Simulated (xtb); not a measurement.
NO, charge -1, set as a singlet (the ground state of NO⁻ is a triplet, as in O₂), at a GFN2-xTB geometry of the parent state (a state made from the parent by changing its charge).

The xtb input:
```
$ xtb mol.xyz --gfn 2 --chrg -1 --uhf 0 --json

# file mol.xyz
2

N     -0.00000000    -0.00000000    -0.61623737
O      0.00000000     0.00000000     0.53920770
```

### Question
What does this run give for the partial charges in atom order, HOMO-LUMO gap, total energy?

### Answer

```yaml
partial_charges_in_atom_order: N1 -0.51, O2 -0.49
HOMO-LUMO gap: 0.00 eV
total_energy: -6.9775 Eh
```

The gap is zero because xtb's fractional occupations put one electron in each of the two degenerate π* orbitals. It is not the excitation energy of a proper singlet state.
